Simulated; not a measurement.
# C₂H₂FNO: an energy map over angle H6–N1–C2 and dihedral H6–N1–C2–C4

The runs use an electronic-structure code; RKS r2SCAN-D4/def2-TZVP.

## 1. Starting geometry

SMILES `N=C1OC1F`, 7 atoms, charge 0, spin multiplicity 1.

Atoms are counted from 1 here; the program's logs count them from 0.

Bond lengths: N1–C2 1.258 Å, N1–H6 1.034 Å, C2–O3 1.376 Å, C2–C4 1.442 Å, O3–C4 1.470 Å, C4–F5 1.345 Å, C4–H7 1.107 Å. Angles: C2–N1–H6 111.2°, N1–C2–O3 142.9°, N1–C2–C4 154.3°, O3–C2–C4 62.8°, C2–O3–C4 60.8°, C2–C4–O3 56.4°, C2–C4–F5 120.8°, C2–C4–H7 124.9°, O3–C4–F5 115.1°, O3–C4–H7 114.9°, F5–C4–H7 111.7°.

As a file:

```xyz
7
charge 0, multiplicity 1
N    -1.0784   -0.1887    1.3036
C    -0.3300    0.0384    0.3187
O     0.1475    1.0467   -0.4867
C     0.6048   -0.3318   -0.7155
F     1.8982   -0.5592   -0.4253
H    -1.5061    0.6841    1.6575
H     0.3254   -0.7576   -1.6979
```

This geometry comes from a loose relaxation at PBE in a small basis, which is not shown.

## 3. The grid

- angle H6–N1–C2: 9 values from 66.7 to 156.7 °
- dihedral H6–N1–C2–C4: 10 values from −180 to 144 °, periodic

Nothing else is relaxed (all other coordinates rigid). Energies count from the relaxed molecule at the same level. Points are written as (first, second).

(The set-up runs are not shown.)

## 4. Point (123.0°, 0°)

File input.yaml:

```yaml
crystal:
  periodic: [false, false, false]
  atoms:
    - { symbol: "N", position_ang: [-1.066682, -0.184247, 1.289384] }
    - { symbol: C, position_ang: [-0.328065, 0.039102, 0.312733] }
    - { symbol: O, position_ang: [0.453549, -0.578553, -0.62495] }
    - { symbol: C, position_ang: [0.302, 0.880292, -0.652941] }
    - { symbol: F, position_ang: [-0.395703, 1.340116, -1.704356] }
    - { symbol: H, position_ang: [-1.575977, 0.551739, 1.781494] }
    - { symbol: H, position_ang: [1.221483, 1.438896, -0.504384] }
basis:
  gaussian: { orbitals: def2-TZVP }
hamiltonian:
  xc: r2scan
  dispersion: d4
output:
  forces: true
```

Launch:

```bash
dft run input.yaml --threads 1 --pin off --max-ram 2560MiB --backend cpu --events-out ev --progress --plain --runs-dir out
```

**Question.** How long does this run take on 1 thread of Arm Neoverse V1, shared host, and how much memory does it need?

About 6.5 s, with a peak of 0.17 GiB.
